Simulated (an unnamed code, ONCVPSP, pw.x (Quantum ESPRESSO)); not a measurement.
gallium (Ga): does the ONCV potential hold in the solid?

Ga, optimised norm-conserving Vanderbilt (ONCV), made with ONCVPSP 4.0.1.1 (patched build) (PBE, scalar-relativistic). Core [Ar] 3d10, reference 4s2 4p1. Waves: 4s: rc 1.75 bohr, ncon 5, nbas 8, qcut 4.8 1/bohr, 1 projector; 4p: rc 2.40 bohr, ncon 4, nbas 7, qcut 3.6 1/bohr, 1 projector. Local part: polynomial inside 1.70 bohr (lpopt 4, dvloc0 1 Ha). Core correction: Teter function, fcfact 2.75, rcfact 1.15.

Crystal test: bcc Ga in pw.x 7.5, no spin, 14³ k-points, Fermi–Dirac smearing 0.01 Ry, cutoffs 55/220 Ry. The reference is all-electron LAPW (unnamed code) with the same functional, mesh and smearing; V0 and B0 come from Birch–Murnaghan fits to the pressures at five volumes. Errors are pseudo minus all-electron; Δ is the rms difference of the E(V) curves that follow from these fits, minima aligned, over ±6 % about the mean V0. Mesh and smearing are coarse, so the numbers serve the comparison and aren't converged zero-temperature values; the lattice is a test structure that the element need not adopt.

| V (Å³/atom) | P all-electron (GPa) | P pseudo (GPa) |
| --- | --- | --- |
| 18.452 | 2.00 | -12.05 |
| 18.937 | 0.61 | -12.27 |
| 19.423 | -0.57 | -12.40 |
| 19.909 | -1.57 | -12.45 |
| 20.394 | -2.44 | -12.44 |

All-electron: a0 = 3.373 Å (V0 = 19.18 Å³/atom), B0 = 46.6 GPa.

Pseudopotential: mean pressure error (GPa): -11.93. The pressure does not cross zero within the volumes sampled, so no fit is given. This is a poor potential for the solid. The pseudo pressure rises with volume over part of the range, a mechanical instability.

**Question.** At the middle volume, how do free energy and pressure move when the wave cutoff is lowered (ecutrho kept at four times it)?

**Answer.**

```json
{"cutoff (Ry)": "25", "shift of F (meV/atom)": "+3.5", "shift of P (GPa)": "+0.00"}
{"cutoff (Ry)": "33", "shift of F (meV/atom)": "+2.5", "shift of P (GPa)": "+0.02"}
{"cutoff (Ry)": "44", "shift of F (meV/atom)": "+1.5", "shift of P (GPa)": "-0.02"}
```

The run at the middle volume (104 k-points, 6 iterations) took about 5.2 s on one core of a shared host (Intel(R) Xeon(R) 6975P-C, 192 threads, 756 GiB, load 59).
